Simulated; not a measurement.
The input, for the program:

```yaml
crystal:
  periodic: [false, false, false]
  atoms:
    - {symbol: B, position_ang: [-0.000645, -0.128695, 1.525075]}
    - {symbol: Al, position_ang: [-0.001478, 0.090767, -0.549327]}
    - {symbol: H, position_ang: [0.046486, -1.049393, -1.652760]}
basis:
  gaussian: {orbitals: "6-31G*"}
magnetization: {spin_polarized: true, initial_magnetization: 1}
correlation: {method: ccsdt, electrons: valence}
accuracy: high
output: {forces: true}
```

```sh
$ dft run in.yaml --threads 1 --pin off --events-out ev --progress --plain --max-ram 2393MiB
```

Output:

```
663 factors; integrals over basis functions are off by at most 3.7e-9 eV
mean field evaluation 1: about -7263.4210 eV, gradient 6.9e0 eV
mean field evaluation 2: about -7263.4383 eV, gradient 6.9e0 eV
mean field evaluation 4: about -7264.2770 eV, gradient 1.2e0 eV
mean field evaluation 8: about -7264.3100 eV, gradient 4.9e-1 eV
mean field evaluation 16: about -7265.5238 eV, gradient 5.1e-3 eV
mean field evaluation 32: about -7265.5217 eV, gradient 2.0e-1 eV
mean field evaluation 64: about -7264.3138 eV, gradient 9.0e-2 eV
mean field evaluation 96: about -7264.3114 eV, gradient 5.9e-7 eV
mean field evaluation 128: about -7265.2396 eV, gradient 3.6e-7 eV
mean field evaluation 160: about -7265.2090 eV, gradient 3.6e-1 eV
...
mean field -7265.52381843 eV, -267.0030755783 hartree, gradient 2.3e-8 eV, S^2 1.670737; 28 other end points of the search recorded, 0 dependent functions left out
determinant -7265.52381843 eV, -267.0030755783 hartree, with singles and doubles -7268.41031105 eV, -267.1091522257 hartree
determinant -7265.23962684 eV, -266.9926317301 hartree, with singles and doubles -7268.21865946 eV, -267.1021091597 hartree
determinant -7265.23321801 eV, -266.9923962099 hartree, with singles and doubles -7268.25417854 eV, -267.1034144618 hartree
determinant -7265.16983449 eV, -266.9900669086 hartree, with singles and doubles -7268.28706337 eV, -267.1046229570 hartree
determinant -7265.13989430 eV, -266.9889666268 hartree, with singles and doubles -7268.26852288 eV, -267.1039416066 hartree
determinant -7264.91277761 eV, -266.9806202424 hartree, with singles and doubles -7268.29867172 eV, -267.1050495558 hartree
determinant -7264.71408085 eV, -266.9733182711 hartree, with singles and doubles -7267.79369441 eV, -267.0864919820 hartree
determinant -7264.61832858 eV, -266.9697994401 hartree, with singles and doubles -7268.35893633 eV, -267.1072642394 hartree
determinant -7264.51144867 eV, -266.9658716758 hartree, with singles and doubles -7267.37656936 eV, -267.0711629191 hartree
determinant -7264.35594639 eV, -266.9601570727 hartree, with singles and doubles -7267.82218416 eV, -267.0875389611 hartree
determinant -7263.76680999 eV, -266.9385067093 hartree, with singles and doubles -7266.95009468 eV, -267.0554902639 hartree
determinant -7263.74953672 eV, -266.9378719283 hartree, with singles and doubles -7267.01680692 eV, -267.0579418933 hartree
determinant -7263.40908954 eV, -266.9253607252 hartree, with singles and doubles -7266.97555313 eV, -267.0564258445 hartree
determinant -7263.25764003 eV, -266.9197950584 hartree, with singles and doubles -7267.08318994 eV, -267.0603814244 hartree
determinant -7262.73302744 eV, -266.9005159011 hartree, with singles and doubles -7266.55147851 eV, -267.0408413898 hartree
determinant -7265.52381843 eV, -267.0030755783 hartree, with singles and doubles -7268.43381093 eV, -267.1100158303 hartree
determinant -7265.23962684 eV, -266.9926317301 hartree, with singles and doubles -7268.27962371 eV, -267.1043495543 hartree
determinant -7265.23321801 eV, -266.9923962099 hartree, with singles and doubles -7268.30773324 eV, -267.1053825606 hartree
determinant -7265.16983449 eV, -266.9900669086 hartree, with singles and doubles -7268.32732595 eV, -267.1061025794 hartree
determinant -7265.13989430 eV, -266.9889666268 hartree, with singles and doubles -7268.32300104 eV, -267.1059436420 hartree
determinant -7264.91277761 eV, -266.9806202424 hartree, with singles and doubles -7268.36234620 eV, -267.1073895500 hartree
determinant -7264.61832858 eV, -266.9697994401 hartree, with singles and doubles -7268.36022213 eV, -267.1073114917 hartree
determinant -7264.31137527 eV, -266.9585191141 hartree, with singles and doubles -7268.37428455 eV, -267.1078282761 hartree
determinant -7264.31137527 eV, -266.9585191141 hartree, with singles and doubles -7268.39260415 eV, -267.1085015092 hartree
6 core orbitals not correlated: weight in the atoms' cores, before any rotation towards them, 1.000 or more for the frozen orbitals, at most 0.000 for the correlated occupied ones
reference -7265.52381843 eV, -267.0030755783 hartree; 4, 3 occupied and 26, 27 virtual orbitals, 663 factors
second order -2.00814430 eV of doubles, -0.00000000 eV of singles
...
cycle  77  -3.16180710 eV  change  -7.5e-10 eV  update   1.2e-9
cycle  78  -3.16180710 eV  change   -1.3e-9 eV  update   1.0e-9
cycle  79  -3.16180710 eV  change   -1.6e-9 eV  update  8.9e-10
cycle  80  -3.16180710 eV  change   -2.0e-9 eV  update  7.5e-10
cycle  81  -3.16180711 eV  change   -1.6e-9 eV  update  6.0e-10
cycle  82  -3.16180711 eV  change   -1.3e-9 eV  update  4.8e-10
cycle  83  -3.16180711 eV  change   -1.1e-9 eV  update  3.4e-10
cycle  84  -3.16180711 eV  change  -4.5e-10 eV  update  2.5e-10
cycle  85  -3.16180711 eV  change  -3.3e-10 eV  update  1.8e-10
the calculation of the forces begins
mean field evaluation 1120: about -7265.5238 eV, gradient 2.3e-8 eV
Total energy: -7268.68562554 eV, -267.1192698464 hartree
Atom 0 at    -0.000645    -0.128695     1.525075 Å, force     0.005890    -0.186596     0.353050 eV/Å
Atom 1 at    -0.001478     0.090767    -0.549327 Å, force    -0.024135     0.644011    -0.181904 eV/Å
Atom 2 at     0.046486    -1.049393    -1.652760 Å, force     0.018245    -0.457415    -0.171146 eV/Å
Dipole moment:    -0.004538     0.131183    -0.140000 e Å
```

Forces (eV/Å):
```
B    0.006 -0.187  0.353
Al  -0.024  0.644 -0.182
H    0.018 -0.457 -0.171
```

The T1 diagnostic is 0.123.

Ran on 1 thread of Arm Neoverse V1, shared host: 1.8 min wall, 0.27 GiB peak host memory.
